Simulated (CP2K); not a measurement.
# HF/3-21G run of F2 (fluorine)

What is the vertical singlet–triplet gap of F2 (fluorine) at HF/3-21G? 

Program for the calculation: CP2K 2026.2.

7 further runs of the same task are left out: 5 that didn't finish, 2 set aside as unsound or not needed.

### Step 1. The structure to begin with

F2: 2 atoms, total charge 0, spin state singlet. SMILES: `FF`. Geometry: relaxed at PBE0-D4/def2-TZVP.

Bond lengths: F1–F2 1.376 Å.

### Step 2. A single-point energy at HF/3-21G

Contents of molecule.inp:

```
&GLOBAL
  PROJECT_NAME molecule
  RUN_TYPE ENERGY
  PRINT_LEVEL MEDIUM
&END
&FORCE_EVAL
  METHOD Quickstep
  &DFT
    BASIS_SET_FILE_NAME ./3_21g.basis
    POTENTIAL_FILE_NAME POTENTIAL
    CHARGE 0
    MULTIPLICITY 1
    &QS
      METHOD GAPW
      EPS_DEFAULT 1.0E-10
    &END
    &MGRID
      CUTOFF 280
      REL_CUTOFF 50
      NGRIDS 4
    &END
    &POISSON
      PERIODIC NONE
      POISSON_SOLVER MULTIPOLE
    &END
    &SCF
      SCF_GUESS ATOMIC
      EPS_SCF 1.0E-06
      MAX_SCF 40
      &OT ON
        MINIMIZER CG
        PRECONDITIONER FULL_SINGLE_INVERSE
        LINESEARCH 3PNT
      &END
      &OUTER_SCF
        EPS_SCF 1.0E-06
        MAX_SCF 10
      &END
    &END
    ! functional
    &XC
      &XC_FUNCTIONAL NONE
      &END
      &HF
        FRACTION 1
        &SCREENING
          EPS_SCHWARZ 1.0E-10
          SCREEN_ON_INITIAL_P F
        &END
        &INTERACTION_POTENTIAL
          POTENTIAL_TYPE COULOMB
        &END
        &MEMORY
          MAX_MEMORY 1050
        &END
      &END
    &END
    ! extra output
    &PRINT
      &MOMENTS
        PERIODIC F
        REFERENCE COM
        MAX_MOMENT 1
      &END
      &MO_CUBES
        NLUMO 5
        NHOMO -1
        WRITE_CUBE F
      &END
      &LOWDIN ON
      &END
      &HIRSHFELD OFF
      &END
    &END
  &END
  ! atoms, cell and kinds
  &SUBSYS
    ! box in angstrom
    &CELL
      ABC [angstrom] 8.2 7.4 7.6
      PERIODIC NONE
    &END
    &COORD
      F     -0.583900     0.212400    -0.295000
      F      0.583900    -0.212400     0.295000
    &END
    &TOPOLOGY
      &CENTER_COORDINATES
      &END
    &END
    &KIND F
      BASIS_SET 3-21G
      POTENTIAL ALL
      LEBEDEV_GRID 194
      RADIAL_GRID 100
    &END
  &END
&END
```

The run is started by

```bash
OMP_NUM_THREADS=1 cp2k.psmp -i molecule.inp > molecule.out 2>&1
```

Log:

```text
CP2K| version string:                                       CP2K version 2026.2
[...]
 GLOBAL| Method name                                                        CP2K
[...]
 GLOBAL| Run type                                                         ENERGY
[...]
 DFT| Spin restricted Kohn-Sham (RKS) calculation                            RKS
 DFT| Multiplicity                                                             1
[...]
 DFT| Charge                                                                   0
[...]
 QS| Method:                                                                GAPW
[...]
 QS| Density cutoff [a.u.]:                                                140.0
[...]
 QS| Relative density cutoff [a.u.]:                                        25.0
[...]
                             - Atoms:                                          2
[...]
                             - Spherical basis functions:                     18
[...]
 Number of electrons:                                                         18
[...]
     1 OT CG       0.64E-01    0.1     1.73220345      -187.2894499241 -1.87E+02
[...]
    33 OT CG       0.25E-01    0.1     0.00000089      -197.6431512703 -1.07E-11
  *** SCF run converged in    33 steps ***
[...]
  Overlap energy of the core charge distribution:               0.00000000000000
  Self energy of the core charge distribution:               -209.12677936959636
  Core Hamiltonian energy:                                     -9.05568853010909
  Hartree energy:                                              28.73839249907422
  Exchange-correlation energy:                                  0.00000000000000
  Hartree-Fock Exchange energy:                               -19.96063592081664
[...]
                     Mulliken Population Analysis
 #  Atom  Element  Kind  Atomic population                           Net charge
       1     F        1          9.000001                             -0.000001
       2     F        1          8.999999                              0.000001
 # Total charge                             18.000000                 -0.000000
[...]
  Dipole moment [Debye]
    X=  0.9476901E-05 Y= -0.2900997E-05 Z=  0.5027664E-05  Total=      0.0000111
[...]
 HOMO - LUMO gap [eV] :   21.585040
 ENERGY| Total FORCE_EVAL ( QS ) energy [hartree]           -197.643151270322335
[...]
```

Wall time 20 s (1 thread of Arm Neoverse V1, shared host); peak memory 0.32 GiB.

### Step 3. The triplet

Contents of qs.inp:

```
&FORCE_EVAL
   METHOD Quickstep
   &DFT
      BASIS_SET_FILE_NAME ./3_21g.basis
      POTENTIAL_FILE_NAME POTENTIAL
      MULTIPLICITY 3
      UKS T
      &QS
         METHOD GAPW
         EPS_DEFAULT 1.0E-10
      &END QS
      &MGRID
         CUTOFF 280
         REL_CUTOFF 50
         NGRIDS 4
      &END MGRID
      &POISSON
         PERIODIC NONE
         POISSON_SOLVER MULTIPOLE
      &END POISSON
      &SCF
         SCF_GUESS ATOMIC
         EPS_SCF 1.0E-07
         MAX_SCF 100
         ADDED_MOS 10
         &DIAGONALIZATION
            ALGORITHM STANDARD
         &END DIAGONALIZATION
         &MIXING
            METHOD DIRECT_P_MIXING
            ALPHA 0.4
         &END MIXING
      &END SCF
      &XC
         &XC_FUNCTIONAL NONE
         &END XC_FUNCTIONAL
         &HF
            FRACTION 1
            &SCREENING
               EPS_SCHWARZ 1.0E-10
            &END SCREENING
            &MEMORY
               MAX_MEMORY 1050
            &END MEMORY
         &END HF
      &END XC
      &PRINT
         &MOMENTS
            PERIODIC F
            REFERENCE COM
            MAX_MOMENT 1
         &END MOMENTS
         &MO ON
            ENERGIES T
            OCCUPATION_NUMBERS T
            NDIGITS 6
            &EACH
               QS_SCF 0
            &END EACH
            ADD_LAST NUMERIC
         &END MO
         &LOWDIN ON
         &END LOWDIN
         &HIRSHFELD OFF
         &END HIRSHFELD
      &END PRINT
   &END DFT
   &SUBSYS
      &CELL
         ABC 8.2 7.4 7.6
         PERIODIC NONE
      &END CELL
      &COORD
         F     -0.583900     0.212400    -0.295000
         F      0.583900    -0.212400     0.295000
      &END COORD
      &TOPOLOGY
         &CENTER_COORDINATES
         &END CENTER_COORDINATES
      &END TOPOLOGY
      &KIND F
         BASIS_SET 3-21G
         POTENTIAL ALL
         LEBEDEV_GRID 194
         RADIAL_GRID 100
      &END KIND
   &END SUBSYS
&END FORCE_EVAL
&GLOBAL
   PROJECT qs
   RUN_TYPE ENERGY
   PRINT_LEVEL MEDIUM
&END GLOBAL
```

The run is started by

```bash
OMP_NUM_THREADS=1 cp2k.psmp -i qs.inp -o qs.out
```

Log:

```text
CP2K| version string:                                       CP2K version 2026.2
[...]
 GLOBAL| Method name                                                        CP2K
[...]
 GLOBAL| Run type                                                         ENERGY
[...]
 *** WARNING in qs_environment.F:2210 :: More added MOs requested than     ***
 *** available. The full set of unoccupied MOs will be used. Use           ***
 *** 'ADDED_MOS -1' to always use all available MOs and to get rid of this ***
[...]
 DFT| Spin unrestricted (spin-polarized) Kohn-Sham calculation               UKS
 DFT| Multiplicity                                                             3
[...]
 DFT| Charge                                                                   0
[...]
 QS| Method:                                                                GAPW
[...]
 QS| Density cutoff [a.u.]:                                                140.0
[...]
 QS| Relative density cutoff [a.u.]:                                        25.0
[...]
                             - Atoms:                                          2
[...]
                             - Spherical basis functions:                     18
[...]
 Number of electrons:                                                         10
[...]
     1 P_Mix/Diag. 0.40E+00    0.2     0.16585171      -197.6950992704 -1.98E+02
[...]
    18 DIIS/Diag.  0.15E-05    0.2     0.00000009      -197.5129065718 -4.86E-12
  *** SCF run converged in    18 steps ***
[...]
  Overlap energy of the core charge distribution:               0.00000000000000
  Self energy of the core charge distribution:               -209.12677936959636
  Core Hamiltonian energy:                                     -8.50468936573195
  Hartree energy:                                              28.42351117517701
  Exchange-correlation energy:                                  0.00000000000000
  Hartree-Fock Exchange energy:                               -20.03037261724710
[...]
  Ideal and single determinant S**2 :                    2.000000       2.013285
[...]
                     Mulliken Population Analysis
 #  Atom  Element  Kind  Atomic population (alpha,beta) Net charge  Spin moment
       1     F        1         5.000000     4.000000     0.000000     1.000000
       2     F        1         5.000000     4.000000    -0.000000     1.000000
 # Total charge and spin       10.000000     8.000000     0.000000     2.000000
[...]
  Dipole moment [Debye]
    X= -0.3104096E-10 Y=  0.1409542E-10 Z= -0.2885793E-10  Total=      0.0000000
 ENERGY| Total FORCE_EVAL ( QS ) energy [hartree]           -197.512906571846401
[...]
```

It took 3.9 s on 1 thread of Arm Neoverse V1, shared host; peak memory 0.33 GiB.

### Step 4. Summary of results

At HF/3-21G:

```
                                        quantity          value
                           singlet: total energy  -197.64315 Eh
                          singlet: dipole moment         0.00 D
                            singlet: HOMO energy      -17.28 eV
                            singlet: LUMO energy        4.30 eV
                          singlet: HOMO–LUMO gap       21.59 eV
                           triplet: total energy  -197.51291 Eh
                          triplet: dipole moment         0.00 D
     triplet: HOMO energy (highest over α and β)      -14.06 eV
      triplet: LUMO energy (lowest over α and β)        0.31 eV
                                   triplet: ⟨S²⟩          2.013
vertical energy of the triplet above the singlet       3.544 eV
```

What this shows: At this shape the triplet lies 3.54 eV (82 kcal/mol) above the singlet.
